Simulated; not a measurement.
2H WS₂, treated with HSE06-D3(BJ) (PAW).

Rigid layers of the crystal as relaxed at this level are moved apart, starting from the relaxed spacing (run 1):

```
run   k mesh  layer repeat (Å)  energy against free layers (meV/Å²)  gap on the mesh (eV)
---  -------  ----------------  -----------------------------------  --------------------
1    12×12×4              5.96                               -52.60                 1.303
2    12×12×4              6.16                               -51.06                 1.529
3    12×12×4              6.56                               -43.00                 1.907
4    12×12×4              7.16                               -29.51                 2.304
5    12×12×2              9.16                                -7.56                 2.540
```

The lowest energy of these points lies at a layer repeat of 5.96 Å, the relaxed spacing and the shortest one run; the stress across the layers is close to zero there.

Spin–orbit coupling is not included.
